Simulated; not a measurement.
# SiN+ (singlet): trial inputs and their diagnosis at distance Si1–N2 = 1.271 Å

1 input is run for SiN+ (singlet) as typed; the log has to tell whether the result can be used and what must change.

Program: an electronic-structure code, Gaussian basis. Level of theory: the settings change from run to run. These are calculated values, not measurements.

23 further runs of the same task are left out: 3 for a known fault of the program, 16 that didn't finish, 4 set aside as unsound or not needed.

**1. The geometry**

The geometry derives from a PBE0/def2-TZVP stationary point (not a proven minimum). One bond is set to the value named and the two fragments are kept rigid.

2 atoms, charge 1, spin multiplicity 1.

Atoms are counted from 1 here; the program's logs count them from 0.

Bond lengths: Si1–N2 1.271 Å.

**2. Input 1**

The input, in.yaml:

```yaml
crystal:
  periodic: [false, false, false]
  atoms:
    - {symbol: Si, position_ang: [0.000000, 0.000000, 0.000000]}
    - {symbol: N, position_ang: [0.000000, 0.000000, 1.271000]}
basis:
  gaussian: {orbitals: "6-31++G**"}
total_charge: 1
magnetization: {spin_polarized: true, initial_magnetization: 0}
correlation: {method: ccsdt, electrons: outside_noble_gas}
symmetry: c1
```

On the command line:

```
dft run in.yaml --threads 1 --pin off --events-out ev --progress --plain --max-ram 2393MiB
```

Standard output:

```text
Error: YAML parse error: error: line 11 column 1: unknown field `symmetry`, expected one of crystal, accuracy, basis, kpoints, hamiltonian, magnetization, projection, total_charge, correlation, batch, efield, external_charges, scf, relax, neb, saddle, md, ramp, phonons, dielectric, real_time, elastic, magnetic_configurations, gw, evaluate, workflow, output, checkpoint, execution
  --> <input>:11:1
   |
 9 | magnetization: {spin_polarized: true, initial_magnetization: 0}
10 | correlation: {method: ccsdt, electrons: outside_noble_gas}
11 | symmetry: c1
   | ^ unknown field `symmetry`, expected one of crystal, accuracy, basis, kpoints, hamiltonian, magnetization, projection, total_charge, correlation, batch, efield, external_charges, scf, relax, neb, saddle, md, ramp, phonons, dielectric, real_time, elastic, magnetic_configurations, gw, evaluate, workflow, output, checkpoint, execution
```

Wall time 0.03 s (1 thread of Intel Xeon Platinum 8488C, shared host).

What is wrong: The run was refused. The input holds a key that the program doesn't read here. Fix: remove it or spell it as the reference does.

**3. How the runs ended**

```
input                   level    ended                                                     cause    time
    1  CCSDT on UHF/6-31++G**  refused  the input holds a key that the program doesn't read here  0.03 s
```

1 refused.
